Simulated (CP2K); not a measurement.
# BNH3Cl (SMILES NBCl) at GFN2-xTB

Aim: the energy difference between two shapes of BNH3Cl at GFN2-xTB, from 2 runs. The job is set up through an ASE script.

The calculation is run with CP2K 2026.2.

3 further runs of the same task are left out: 2 that didn't finish, 1 set aside as unsound or not needed.

**1. The structure to begin with**

BNH3Cl: 6 atoms, total charge 0, spin state singlet. As SMILES, `NBCl`. The coordinates come from a PBE0-D4/def2-TZVP relaxation.

Bond lengths: N1–B2 1.383 Å, B2–Cl3 1.768 Å, N1–H4 1.005 Å, N1–H5 1.006 Å, B2–H6 1.191 Å. Angles: N1–B2–Cl3 119.7°, N1–B2–H6 121.5°, Cl3–B2–H6 118.8°, B2–N1–H4 122.2°, B2–N1–H5 123.2°, H4–N1–H5 114.7°.

**2. Energy and forces at GFN2-xTB**

File molecule.xyz:

```xyz
6

N     -0.395600    -0.007800    -0.658000
B      0.369600    -0.158900     0.483700
Cl     0.529900     1.189300     1.616000
H     -0.511800    -0.749300    -1.326600
H     -0.878600     0.844500    -0.888200
H      0.928800    -1.181900     0.727100
```

File calc.py:

```python
import numpy as np
from ase.io import read
from ase.calculators.cp2k import CP2K

atoms = read("molecule.xyz")
atoms.set_cell([17.8, 18.4, 18.9])
atoms.center()
cp2k_input = """
&FORCE_EVAL
 METHOD QS
 &DFT
  CHARGE 0
  MULTIPLICITY 1
  # Quickstep
  &QS
   METHOD XTB
   EPS_DEFAULT 1.0E-10
   &XTB
    GFN_TYPE TBLITE
    &TBLITE
     METHOD GFN2
    &END TBLITE
    CHECK_ATOMIC_CHARGES F
   &END XTB
  &END QS
  # isolated system
  &POISSON
   PERIODIC NONE
   POISSON_SOLVER ANALYTIC
  &END POISSON
  &SCF
   SCF_GUESS ATOMIC
   EPS_SCF 1.0E-06
   MAX_SCF 150
   ADDED_MOS 8
   &DIAGONALIZATION
    ALGORITHM STANDARD
   &END DIAGONALIZATION
   &MIXING
    METHOD DIRECT_P_MIXING
    ALPHA 0.4
   &END MIXING
   &SMEAR ON
    METHOD FERMI_DIRAC
    ELECTRONIC_TEMPERATURE [K] 300
   &END SMEAR
  &END SCF
  # extra output
  &PRINT
   &MOMENTS
    PERIODIC F
    REFERENCE COM
    MAX_MOMENT 1
   &END MOMENTS
   &MO ON
    ENERGIES T
    OCCUPATION_NUMBERS T
    NDIGITS 6
    &EACH
     QS_SCF 0
    &END EACH
    ADD_LAST NUMERIC
   &END MO
   &HIRSHFELD OFF
   &END HIRSHFELD
  &END PRINT
 &END DFT
 # structure
 &SUBSYS
 &END SUBSYS
&END FORCE_EVAL
"""
cp2k = CP2K(command="cp2k.psmp -s", label="run", inp=cp2k_input, basis_set=None, basis_set_file=None, potential_file=None, pseudo_potential=None, xc=None, cutoff=None, max_scf=None, charge=None, uks=False,
            force_eval_method=None, print_level="LOW", poisson_solver=None, stress_tensor=False)
atoms.calc = cp2k
print("E / eV:", round(atoms.get_potential_energy(), 6))
forces = atoms.get_forces()
print(np.array2string(forces, precision=5, suppress_small=True))
print("largest force / (eV/A): %.4f" % np.linalg.norm(forces, axis=1).max())
```

Command:

```
$ OMP_NUM_THREADS=1 python calc.py
```

The log of the run:

```text
E / eV: -280.167145
[[ 0.20673 -0.00642  0.33105]
 [ 0.22574  0.01416  0.37406]
 [-0.1129  -0.50851 -0.51158]
 [-0.05828  0.07522 -0.04531]
 [-0.02605 -0.01819 -0.05445]
 [-0.23524  0.44374 -0.09377]]
largest force / (eV/A): 0.7301
```

run.out, shortened:

```text
CP2K| version string:                                       CP2K version 2026.2
[...]
 GLOBAL| Method name                                                        CP2K
[...]
 GLOBAL| Run type                                                   ENERGY_FORCE
[...]
 *** WARNING in qs_kind_types.F:2330 :: Information provided in the input ***
 *** file regarding BASIS for KIND <N> will be ignored!                   ***
 *** WARNING in qs_kind_types.F:2330 :: Information provided in the input ***
 *** file regarding BASIS for KIND <B> will be ignored!                   ***
 *** WARNING in qs_kind_types.F:2330 :: Information provided in the input ***
 *** file regarding BASIS for KIND <Cl> will be ignored!                  ***
 *** WARNING in qs_kind_types.F:2330 :: Information provided in the input ***
 *** file regarding BASIS for KIND <H> will be ignored!                   ***
[...]
                             - Atoms:                                          6
[...]
                             - Spherical basis functions:                     20
[...]
 Number of electrons:                                                         18
[...]
  *** SCF run converged in    18 steps ***
[...]
  Fermi energy:                                                -0.23919396196308
[...]
 TB_DIPOLE| Moment [Debye]         -1.16855123      -1.38503132      -2.78913887
 TB_DIPOLE| Derivative [a.u.]       0.00000000       0.00000000       0.00000000
[...]
 ENERGY| Total FORCE_EVAL ( QS ) energy [hartree]            -10.295953583698644
[...]
```

It took 1.3 s on 1 thread of Intel Xeon 6975P-C (Granite Rapids), shared host; peak memory 0.19 GiB.

**3. The distorted shape, same level**

File molecule.xyz:

```xyz
6

N     -0.420804    -0.039160    -0.592299
B      0.350670    -0.093707     0.372027
Cl     0.556355     1.133292     1.706352
H     -0.459921    -0.815025    -1.364906
H     -0.899400     0.894724    -0.962798
H      0.936360    -1.244617     0.778795
```

File job.py:

```python
import numpy as np
from ase.io import read
from ase.calculators.cp2k import CP2K

atoms = read("molecule.xyz")
atoms.set_cell([17.8, 18.4, 19.1])
atoms.center()
inp = """
&FORCE_EVAL
 METHOD QUICKSTEP
 &DFT
  &QS
   METHOD XTB
   EPS_DEFAULT 1.0E-10
   &XTB
    GFN_TYPE TBLITE
    &TBLITE
     METHOD GFN2
    &END TBLITE
    CHECK_ATOMIC_CHARGES F
   &END XTB
  &END QS
  &POISSON
   PERIODIC NONE
   POISSON_SOLVER ANALYTIC
  &END POISSON
  &SCF
   SCF_GUESS ATOMIC
   EPS_SCF 1.0E-06
   MAX_SCF 150
   ADDED_MOS 8
   &DIAGONALIZATION
    ALGORITHM STANDARD
   &END DIAGONALIZATION
   &MIXING
    METHOD DIRECT_P_MIXING
    ALPHA 0.4
   &END MIXING
   &SMEAR ON
    METHOD FERMI_DIRAC
    ELECTRONIC_TEMPERATURE [K] 300
   &END SMEAR
  &END SCF
  &PRINT
   &MOMENTS
    PERIODIC F
    REFERENCE COM
    MAX_MOMENT 1
   &END MOMENTS
   &MO ON
    ENERGIES T
    OCCUPATION_NUMBERS T
    NDIGITS 6
    &EACH
     QS_SCF 0
    &END EACH
    ADD_LAST NUMERIC
   &END MO
   &HIRSHFELD OFF
   &END HIRSHFELD
  &END PRINT
 &END DFT
 &SUBSYS
 &END SUBSYS
&END FORCE_EVAL
"""
cp2k = CP2K(command="cp2k.psmp -s", label="mol", inp=inp, basis_set=None, basis_set_file=None, potential_file=None, pseudo_potential=None, xc=None, cutoff=None, max_scf=None, charge=None, uks=False,
            force_eval_method=None, print_level="LOW", poisson_solver=None, stress_tensor=False)
atoms.calc = cp2k
e = atoms.get_potential_energy()
f = atoms.get_forces()
print(f"energy = {e:.6f} eV")
print("forces (eV/angstrom):")
for s, v in zip(atoms.get_chemical_symbols(), f):
    print(f"{s:2s} {v[0]:10.5f} {v[1]:10.5f} {v[2]:10.5f}")
```

Command:

```
$ OMP_NUM_THREADS=1 python job.py
```

The log of the run:

```text
energy = -278.880433 eV
forces (eV/angstrom):
N    -6.44207    1.42208  -10.15983
B     6.67631   -2.38409    9.42527
Cl   -0.25198   -0.31990   -1.03066
H    -0.14557    1.90523    1.81484
H     1.00970   -2.44525    0.92010
H    -0.84639    1.82194   -0.96972
```

mol.out, shortened:

```text
CP2K| version string:                                       CP2K version 2026.2
[...]
 GLOBAL| Method name                                                        CP2K
[...]
 GLOBAL| Run type                                                   ENERGY_FORCE
[...]
 *** WARNING in qs_kind_types.F:2330 :: Information provided in the input ***
 *** file regarding BASIS for KIND <N> will be ignored!                   ***
 *** WARNING in qs_kind_types.F:2330 :: Information provided in the input ***
 *** file regarding BASIS for KIND <B> will be ignored!                   ***
 *** WARNING in qs_kind_types.F:2330 :: Information provided in the input ***
 *** file regarding BASIS for KIND <Cl> will be ignored!                  ***
 *** WARNING in qs_kind_types.F:2330 :: Information provided in the input ***
 *** file regarding BASIS for KIND <H> will be ignored!                   ***
[...]
                             - Atoms:                                          6
[...]
                             - Spherical basis functions:                     20
[...]
 Number of electrons:                                                         18
[...]
  *** SCF run converged in    16 steps ***
[...]
  Fermi energy:                                                -0.21219736209167
[...]
 TB_DIPOLE| Moment [Debye]         -1.58943118      -1.14468627      -3.98337656
 TB_DIPOLE| Derivative [a.u.]       0.00000000       0.00000000       0.00000000
[...]
 ENERGY| Total FORCE_EVAL ( QS ) energy [hartree]            -10.248667771489387
[...]
```

Run time: 1.3 s. Hardware: 1 thread of Intel Xeon 6975P-C (Granite Rapids), shared host; peak memory 0.19 GiB.

**4. What came out**

Level: GFN2-xTB.

| quantity | value |
| --- | --- |
| first shape: total energy | -10.29595 Eh |
| first shape: dipole moment (from atomic charges alone) | 3.33 D |
| first shape: HOMO energy | -10.93 eV |
| first shape: LUMO energy | -5.61 eV |
| first shape: HOMO–LUMO gap | 5.32 eV |
| distorted shape: total energy | -10.24867 Eh |
| distorted shape: dipole moment (from atomic charges alone) | 4.44 D |
| distorted shape: HOMO energy | -10.66 eV |
| distorted shape: LUMO energy | -4.88 eV |
| distorted shape: HOMO–LUMO gap | 5.78 eV |
| energy change with the atoms displaced | 1.287 eV |

What this shows: With the atoms displaced the energy rises by 1.29 eV (124 kJ/mol). The first shape isn't relaxed at this level, so the change isn't measured from a minimum. The dipole (first shape) comes from point charges on the atoms alone, without atomic dipoles, so it is partial. The dipole (distorted shape) comes from point charges on the atoms alone, without atomic dipoles, so it is partial.
